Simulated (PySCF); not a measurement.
Lewis adducts of Ga(H)3. Isolated molecules, 0 K electronic values unless said otherwise. One relaxed conformer stands for each flexible species; it need not be the lowest. Strings in code marks are SMILES. All members: neutral, multiplicity 1. Level: PBE0-D3(BJ)/def2-TZVP // PBE0-D3(BJ)/def2-SVP (PySCF). Delta-SCF ions had no search for a lower state.  The removal energy is E(N − 1 electrons) − E(N electrons) at the parent's geometry; ε(HOMO) is measured against the vacuum level.

```tsv
species	−ε(HOMO) (eV)	vertical ionisation energy (Delta-SCF) (eV)
[Ga(H)3(CH3CN)]	7.28	9.53
[Ga(H)3(N(CH3)3)]	7.45	9.62
[Ga(H)3(NH3)]	7.47	9.83
`S`	7.48	10.33
[Ga(H)3(CH3OH)]	7.60	9.94
`N`	7.69	withheld
`O`	8.90	12.53
`C#N`	10.38	13.58
```

**Question.** Fit vertical ionisation energy (Delta-SCF) = a + b·x to the 7 complete rows by least squares, with x = −ε(HOMO) in eV. Give a, b and the rms residual, and predict the withheld value.

**Answer.** Means of the 7 rows: x̄ = 8.08, ȳ = 10.766 eV. Σ(x − x̄)² = 7.9618 and Σ(x − x̄)(y − ȳ) = 10.859, so b = 1.364 and a = ȳ − b·x̄ = -0.255 eV. The rms residual is 0.340 eV. At x = 7.69 the line gives 10.23 eV. The run for `N` gave 10.86 eV, so the line is off by 0.63 eV, within twice the rms residual.

Codes: PySCF.
